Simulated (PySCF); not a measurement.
Identify the unknown among the candidates.

All candidates are C6H5Cl.

- Rotational structure: rotational constants A, B, C: 5.758, 1.591, 1.246 GHz [GFN2-xTB]
- Polarisability: 80.7 au [PBE0/def2-SVPD]
- UV, first state: lowest singlet excitation: 5.34 eV (232 nm, f = 0.004) [TDDFT PBE0/def2-SVPD]
- Triplet: lowest triplet excitation (Tamm–Dancoff): 4.05 eV [TDA PBE0/def2-SVPD]
- Dipole: 1.79 D [PBE0/def2-SVPD]
- UV, strongest line: among the 8 lowest singlet transitions: S5 at 6.93 eV (179 nm, f = 0.586) [TDDFT PBE0/def2-SVPD]

The electronic properties come from PySCF, for the isolated species, density fitting. Levels stand in brackets. Geometry: GFN2-xTB; no solvent, vibrations or thermal averaging.

Question: Which candidate is it?
A. `ClC1=C[C@@H]2C=C[C@H]12`
B. `Clc1ccccc1`
C. `C#CC#CCCCl`

Answer: B. It is `Clc1ccccc1`. Numbering: `[Cl:1][c:2]1[cH:3][cH:4][cH:5][cH:6][cH:7]1`. Its formula, C6H5Cl, gives 4 degrees of unsaturation: 1 ring and 3 π bonds in the structure found (Kekulé form). The optimised geometry has point group C2v and is an asymmetric top.

The others, at the same levels:
- `ClC1=C[C@@H]2C=C[C@H]12` fails: its computed lowest triplet excitation (Tamm–Dancoff) is 3.75 eV (against 4.05 eV), static isotropic polarisability is 75.5 au (against 80.7 au) and smallest rotational constant is 1.402 GHz (against 1.246 GHz).
- `C#CC#CCCCl` fails: its computed lowest singlet excitation is 4.72 eV (262 nm, f = 0.000) (against 5.34 eV), lowest triplet excitation (Tamm–Dancoff) is 3.80 eV (against 4.05 eV) and static isotropic polarisability is 92.6 au (against 80.7 au).

Each candidate is one conformer, not necessarily the lowest. The conformers computed, where there is a choice (atom-mapped SMILES and torsion angles):
- `[CH:1]#[C:2][C:3]#[C:4][CH2:5][CH2:6][Cl:7]`: C4–C5–C6–Cl7 180°

Time and hardware: 3 timed runs behind this (TDDFT PBE0/def2-SVPD; inputs of 12 atoms) took 22 to 28 s of wall time each, on one thread of Arm Neoverse V1 (where recorded). Some hosts were shared, so the times are rough.
